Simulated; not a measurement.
CaCO3 (R-3c, No. 167), treated with r²SCAN (plane waves, PAW).

Settings: plane-wave cutoff 560 eV, 8×8×8 k mesh, Fermi–Dirac smearing 0.01 eV, scalar-relativistic PAW data made under PBE.

A third-order Birch–Murnaghan fit to the energies gives V0 = 12.259 Å³/atom, B0 = 79.2 GPa, B′ = 4.4.

| V (Å³/atom) | P (GPa) |
|---|---|
| 11.768 | 3.54 |
| 12.013 | ___ |
| 12.259 | 0.01 |
| 12.504 | -1.49 |
| 12.749 | ___ |

### Question
Estimate the withheld pressures from this fit; the answers are the runs' own values.

### Answer

- 12.013, P (GPa): 1.68
- 12.749, P (GPa): -2.84

The formula P = (3/2) B0 (x^(7/3) − x^(5/3)) [1 + (3/4)(B′ − 4)(x^(2/3) − 1)] with x = V0/V meets the computed pressures within 0.02 GPa when these rounded values are put in.

Shape and atoms are relaxed at each volume.

Note: the bulk modulus comes from volumes at which shape and atoms were relaxed.
